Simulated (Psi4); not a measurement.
# HF/3-21G run of C3H2O (propiolaldehyde), part 2 of 2

Psi4 1.11. Earlier steps stand in the parts before.

### Step 3. The triplet

c3h2o.inp

```
memory 1600 mb

molecule geom {
  0 3
  C     -0.362100     1.068300    -1.031800
  C     -0.096200     0.205600    -0.238600
  C      0.272800    -0.794900     0.734400
  O     -0.319100    -1.829900     0.889400
  H     -0.613300     1.822400    -1.741500
  H      1.160000    -0.535700     1.342000
  units angstrom
  symmetry c1
  no_reorient
  no_com
}

set {
  reference     uhf
  puream        true
  e_convergence 1e-09
  d_convergence 1e-08
  scf_type      pk
  maxiter       100
}

e, wfn = gradient('scf/3-21G', return_wfn=True)
oeprop(wfn, 'DIPOLE', 'WIBERG_LOWDIN_INDICES', 'LOWDIN_CHARGES', title='SCF')
```

Run with:

```bash
psi4 -i c3h2o.inp -o c3h2o.out -n 1
```

c3h2o.out:

```text
Psi4 1.11 release

gradient() will perform analytic gradient computation.

   => Loading Basis Set <=

    Name: 3-21G
    Role: ORBITAL
    Keyword: BASIS

         ---------------------------------------------------------
                                   SCF
                              UHF Reference
                        1 Threads,   1525 MiB Core
         ---------------------------------------------------------

  ==> Geometry <==

    Molecular point group: c1
    Full point group: C1

    Geometry (in Angstrom), charge = 0, multiplicity = 3:

       Center              X                  Y                   Z               Mass
    ------------   -----------------  -----------------  -----------------  -----------------
         C           -0.362100000000     1.068300000000    -1.031800000000    12.000000000000
         C           -0.096200000000     0.205600000000    -0.238600000000    12.000000000000
         C            0.272800000000    -0.794900000000     0.734400000000    12.000000000000
         O           -0.319100000000    -1.829900000000     0.889400000000    15.994914619570
         H           -0.613300000000     1.822400000000    -1.741500000000     1.007825032230
         H            1.160000000000    -0.535700000000     1.342000000000     1.007825032230

  Running in c1 symmetry.

  Rotational constants: A =      1.82721  B =      0.14897  C =      0.13776 [cm^-1]
  Rotational constants: A =  54778.43209  B =   4466.10740  C =   4129.96007 [MHz]
  Nuclear repulsion =   89.271270824397220

  Charge       = 0
  Multiplicity = 3
  Electrons    = 28
  Nalpha       = 15
  Nbeta        = 13

  ==> Algorithm <==

  SCF Algorithm Type is PK.
  DIIS enabled.
  MOM disabled.
  Fractional occupation disabled.
  Guess Type is SAD.
  Energy threshold   = 1.00e-09
  Density threshold  = 1.00e-08
  Integral threshold = 1.00e-12

  ==> Primary Basis <==

  Basis Set: 3-21G
    Blend: 3-21G
    Number of shells: 24
    Number of basis functions: 40
    Number of Cartesian functions: 40
    Spherical Harmonics?: true
    Max angular momentum: 1

  ==> Integral Setup <==

  Using in-core PK algorithm.
   Calculation information:
      Number of atoms:                   6
      Number of AO shells:              24
      Number of primitives:             42
      Number of atomic orbitals:        40
      Number of basis functions:        40

      Integral cutoff                 1.00e-12
      Number of threads:                 1

  Performing in-core PK
  Using 673220 doubles for integral storage.
  We computed 40458 shell quartets total.
  Whereas there are 45150 unique shell quartets.

  ==> DiskJK: Disk-Based J/K Matrices <==

    J tasked:                  Yes
    K tasked:                  Yes
    wK tasked:                  No
    Memory [MiB]:             1144
    Schwarz Cutoff:          1E-12

  Minimum eigenvalue in the overlap matrix is 1.2072953999E-03.
  Reciprocal condition number of the overlap matrix is 3.2792809706E-04.
    Using symmetric orthogonalization.

  ==> Pre-Iterations <==

  SCF Guess: Superposition of Atomic Densities via on-the-fly atomic UHF (no occupation information).

   -------------------------
    Irrep   Nso     Nmo
   -------------------------
     A         40      40
   -------------------------
    Total      40      40
   -------------------------

  ==> Iterations <==

                        Total Energy        Delta E     RMS |[F,P]|

   @UHF iter SAD:  -187.44608823234051   -1.87446e+02   0.00000e+00
   @UHF iter   1:  -188.26401932615300   -8.17931e-01   8.35952e-03 DIIS/ADIIS
   @UHF iter   2:  -188.34742088491913   -8.34016e-02   5.54351e-03 DIIS/ADIIS
   @UHF iter   3:  -188.37594419596010   -2.85233e-02   1.95436e-03 DIIS/ADIIS
   @UHF iter   4:  -188.38873591873909   -1.27917e-02   1.15812e-03 DIIS/ADIIS
   @UHF iter   5:  -188.39282965835520   -4.09374e-03   5.92194e-04 DIIS/ADIIS
   @UHF iter   6:  -188.39416850086766   -1.33884e-03   3.31452e-04 DIIS/ADIIS
   @UHF iter   7:  -188.39474796686324   -5.79466e-04   2.19295e-04 DIIS/ADIIS
   @UHF iter   8:  -188.39510179765787   -3.53831e-04   1.71472e-04 DIIS/ADIIS
   @UHF iter   9:  -188.39533584358682   -2.34046e-04   1.38531e-04 DIIS/ADIIS
   @UHF iter  10:  -188.39558052326981   -2.44680e-04   1.01415e-04 DIIS/ADIIS
   @UHF iter  11:  -188.39578261567442   -2.02092e-04   4.63330e-05 DIIS
   @UHF iter  12:  -188.39580976796799   -2.71523e-05   2.14411e-05 DIIS
   @UHF iter  13:  -188.39581426853735   -4.50057e-06   1.02441e-05 DIIS
   @UHF iter  14:  -188.39581502925779   -7.60720e-07   3.78407e-06 DIIS
   @UHF iter  15:  -188.39581511856389   -8.93061e-08   1.69791e-06 DIIS
   @UHF iter  16:  -188.39581513036575   -1.18019e-08   7.52107e-07 DIIS
   @UHF iter  17:  -188.39581513201483   -1.64908e-09   4.42974e-07 DIIS
   @UHF iter  18:  -188.39581513280112   -7.86287e-10   2.12933e-07 DIIS
   @UHF iter  19:  -188.39581513307868   -2.77566e-10   1.14352e-07 DIIS
   @UHF iter  20:  -188.39581513317185   -9.31664e-11   3.83329e-08 DIIS
   @UHF iter  21:  -188.39581513317975   -7.90124e-12   1.57292e-08 DIIS
   @UHF iter  22:  -188.39581513318126   -1.50635e-12   7.57817e-09 DIIS
  Energy and wave function converged.

  ==> Post-Iterations <==

   @Spin Contamination Metric:   1.547804100E-01
   @S^2 Expected:                2.000000000E+00
   @S^2 Observed:                2.154780410E+00
   @S   Expected:                1.000000000E+00
   @S   Observed:                1.000000000E+00

    Orbital Energies [Eh]
    ---------------------

    Alpha Occupied:

       1A    -20.581169     2A    -11.261560     3A    -11.194925
       4A    -11.192891     5A     -1.548294     6A     -1.059659
       7A     -0.942687     8A     -0.803307     9A     -0.736698
      10A     -0.717060    11A     -0.707702    12A     -0.559781
      13A     -0.465144    14A     -0.420039    15A     -0.302611

    Alpha Virtual:

      16A      0.197395    17A      0.275081    18A      0.281378
      19A      0.304521    20A      0.501105    21A      0.522335
      22A      0.723951    23A      0.900068    24A      0.947717
      25A      0.949700    26A      0.975780    27A      1.078840
      28A      1.144088    29A      1.152466    30A      1.263901
      31A      1.271785    32A      1.341987    33A      1.442559
      34A      1.622675    35A      1.746801    36A      1.764265
      37A      1.859395    38A      1.904724    39A      2.319424
      40A      3.356943

    Beta Occupied:

       1A    -20.534346     2A    -11.245335     3A    -11.206889
       4A    -11.175679     5A     -1.399660     6A     -1.047587
       7A     -0.854367     8A     -0.715633     9A     -0.668140
      10A     -0.657187    11A     -0.571789    12A     -0.416826
      13A     -0.413674

    Beta Virtual:

      14A      0.065327    15A      0.139789    16A      0.214822
      17A      0.298207    18A      0.338471    19A      0.338895
      20A      0.536714    21A      0.552863    22A      0.753850
      23A      0.952580    24A      0.963068    25A      0.974549
      26A      1.054135    27A      1.102469    28A      1.147263
      29A      1.165319    30A      1.272244    31A      1.287610
      32A      1.355979    33A      1.457461    34A      1.627301
      35A      1.772476    36A      1.846024    37A      1.908973
      38A      2.042904    39A      2.326182    40A      3.422838

    Final Occupation by Irrep:
              A
    DOCC [    13 ]
    SOCC [     2 ]
    NA   [    15 ]
    NB   [    13 ]

  @UHF Final Energy:  -188.39581513318126

   => Energetics <=

    Nuclear Repulsion Energy =             89.2712708243972202
    One-Electron Energy =                -431.9335306842522755
    Two-Electron Energy =                 154.2664447266737966
    Total Energy =                       -188.3958151331812587

  UHF NO Occupations:
  HONO-2 :   13  A 1.9506188
  HONO-1 :   14  A 1.0000000
  HONO-0 :   15  A 1.0000000
  LUNO+0 :   16  A 0.0493812
  LUNO+1 :   17  A 0.0224628
  LUNO+2 :   18  A 0.0024791
  LUNO+3 :   19  A 0.0016535

Computation Completed

Properties will be evaluated at   0.000000,   0.000000,   0.000000 [a0]

Properties computed using the SCF density matrix

 Multipole Moments:

 ------------------------------------------------------------------------------------
     Multipole            Electronic (a.u.)      Nuclear  (a.u.)        Total (a.u.)
 ------------------------------------------------------------------------------------

 L = 1.  Multiply by 2.5417464519 to convert [e a0] to [Debye]
 Dipole X            :          6.2225794           -5.8942448            0.3283346
 Dipole Y            :         20.1870256          -19.8014952            0.3855304
 Dipole Z            :         -6.5767767            6.6134745            0.0366979
 Magnitude           :                                                    0.5077244

 ------------------------------------------------------------------------------------

	total time  =          1 seconds =       0.02 minutes

         ------------------------------------------------------------
                                   SCF GRAD
         ------------------------------------------------------------

  ==> Geometry <==

    Molecular point group: c1
    Full point group: C1

    Geometry (in Angstrom), charge = 0, multiplicity = 3:

       Center              X                  Y                   Z               Mass
    ------------   -----------------  -----------------  -----------------  -----------------
         C           -0.362100000000     1.068300000000    -1.031800000000    12.000000000000
         C           -0.096200000000     0.205600000000    -0.238600000000    12.000000000000
         C            0.272800000000    -0.794900000000     0.734400000000    12.000000000000
         O           -0.319100000000    -1.829900000000     0.889400000000    15.994914619570
         H           -0.613300000000     1.822400000000    -1.741500000000     1.007825032230
         H            1.160000000000    -0.535700000000     1.342000000000     1.007825032230

  Nuclear repulsion =   89.271270824397220

  ==> Basis Set <==

  Basis Set: 3-21G
    Blend: 3-21G
    Number of shells: 24
    Number of basis functions: 40
    Number of Cartesian functions: 40
    Spherical Harmonics?: true
    Max angular momentum: 1

  ==> DirectJKGrad: Integral-Direct SCF Gradients <==

    Gradient:                    1
    J tasked:                  Yes
    K tasked:                  Yes
    wK tasked:                  No
    Integrals threads:           1
    Schwarz Cutoff:          1E-12

  -Total Gradient:
     Atom            X                  Y                   Z
    ------   -----------------  -----------------  -----------------
       1        0.007174213404    -0.017190912045     0.017445311195
       2       -0.012150225342     0.040563822932    -0.036993595888
       3       -0.111709084965    -0.230907194567     0.052371267567
       4        0.101267164454     0.184773389241    -0.031520811111
       5       -0.003312621700     0.008001200330    -0.008094167292
       6        0.018730554150     0.014759694110     0.006791995530

	total time  =          0 seconds =       0.00 minutes

Properties will be evaluated at   0.000000,   0.000000,   0.000000 [a0]

Properties computed using the SCF density matrix

 Multipole Moments:

 ------------------------------------------------------------------------------------
     Multipole            Electronic (a.u.)      Nuclear  (a.u.)        Total (a.u.)
 ------------------------------------------------------------------------------------

 L = 1.  Multiply by 2.5417464519 to convert [e a0] to [Debye]
 Dipole X            :          6.2225794           -5.8942448            0.3283346
 Dipole Y            :         20.1870256          -19.8014952            0.3855304
 Dipole Z            :         -6.5767767            6.6134745            0.0366979
 Magnitude           :                                                    0.5077244

 ------------------------------------------------------------------------------------
  Lowdin Charges: (a.u.)
   Center  Symbol    Alpha    Beta     Spin     Total
       1     C     3.45182  2.70362  0.74820 -0.15544
       2     C     2.79788  3.31084 -0.51295 -0.10872
       3     C     3.35714  2.71813  0.63901 -0.07527
       4     O     4.54176  3.41224  1.12952  0.04600
       5     H     0.39993  0.44530 -0.04537  0.15478
       6     H     0.45146  0.40987  0.04159  0.13866

  Total alpha = 15.00000, Total beta = 13.00000, Total charge =  0.00000

  Wiberg Bond Indices using Orthogonal Lowdin Orbitals:

  Total Bond Index:
  Irrep: 1 Size: 6 x 6

                 1                   2                   3                   4                   5

    1     0.00000000000000     2.67982019740552     0.14287347322417     0.03727085042778     0.92707407900050
    2     2.67982019740552     0.00000000000000     1.18941665130876     0.08118700345136     0.05421318671168
    3     0.14287347322417     1.18941665130876     0.00000000000000     1.53865675612405     0.00721593656243
    4     0.03727085042778     0.08118700345136     1.53865675612405     0.00000000000000     0.00043254376366
    5     0.92707407900050     0.05421318671168     0.00721593656243     0.00043254376366     0.00000000000000
    6     0.01819894745177     0.03044685643310     0.89371564000806     0.05303031578610     0.00014999402031

                 6

    1     0.01819894745177
    2     0.03044685643310
    3     0.89371564000806
    4     0.05303031578610
    5     0.00014999402031
    6     0.00000000000000

  Alpha Contribution:
  Irrep: 1 Size: 6 x 6

                 1                   2                   3                   4                   5

    1     0.00000000000000     1.31456749746262     0.09106004723428     0.01312257137969     0.45701253782972
    2     1.31456749746262     0.00000000000000     0.63688811520528     0.04300261855133     0.02686311647713
    3     0.09106004723428     0.63688811520528     0.00000000000000     0.60607960546131     0.00358537230543
    4     0.01312257137969     0.04300261855133     0.60607960546131     0.00000000000000     0.00020920049809
    5     0.45701253782972     0.02686311647713     0.00358537230543     0.00020920049809     0.00000000000000
    6     0.00756485488361     0.01384421956578     0.45959295521643     0.02322955869693     0.00004386276904

                 6

    1     0.00756485488361
    2     0.01384421956578
    3     0.45959295521643
    4     0.02322955869693
    5     0.00004386276904
    6     0.00000000000000

  Beta Contribution:
  Irrep: 1 Size: 6 x 6

                 1                   2                   3                   4                   5

    1     0.00000000000000     1.36525269994290     0.05181342598989     0.02414827904809     0.47006154117078
    2     1.36525269994290     0.00000000000000     0.55252853610348     0.03818438490003     0.02735007023454
    3     0.05181342598989     0.55252853610348     0.00000000000000     0.93257715066275     0.00363056425700
    4     0.02414827904809     0.03818438490003     0.93257715066275     0.00000000000000     0.00022334326557
    5     0.47006154117078     0.02735007023454     0.00363056425700     0.00022334326557     0.00000000000000
    6     0.01063409256816     0.01660263686732     0.43412268479163     0.02980075708917     0.00010613125127

                 6

    1     0.01063409256816
    2     0.01660263686732
    3     0.43412268479163
    4     0.02980075708917
    5     0.00010613125127
    6     0.00000000000000

  Atomic Valences:

 #  #
 Irrep: 1
      1:    3.805237547509738
      2:    4.035083895310408
      3:    3.771878457227475
      4:    1.710577469552946
      5:    0.989085740058573
      6:    0.995541753699348

    Psi4 run time: 0:00:00.42
```

It took 0.94 s on 1 thread of AMD EPYC 9R45 (Zen 5), shared host; peak memory 0.18 GiB.

### Step 4. What came out

The summary covers parts 1 to 2.

Level: HF/3-21G.

```
                                        quantity          value
                           singlet: total energy  -188.47652 Eh
                          singlet: dipole moment         3.11 D
                            singlet: HOMO energy      -11.52 eV
                            singlet: LUMO energy        2.44 eV
                          singlet: HOMO–LUMO gap       13.96 eV
               singlet: largest force on an atom     1.810 eV/Å
                           triplet: total energy  -188.39582 Eh
                          triplet: dipole moment         1.29 D
     triplet: HOMO energy (highest over α and β)       -8.23 eV
      triplet: LUMO energy (lowest over α and β)        1.78 eV
                                   triplet: ⟨S²⟩          2.155
               triplet: largest force on an atom    13.462 eV/Å
vertical energy of the triplet above the singlet       2.196 eV
```

At this shape the triplet lies 2.20 eV (212 kJ/mol) above the singlet. The largest force (singlet) is 1.81 eV/Å: the shape isn't a stationary point for this species at this level. ⟨S²⟩ (triplet) is 2.15 where a pure triplet has 2.00: the reference is spin-contaminated.
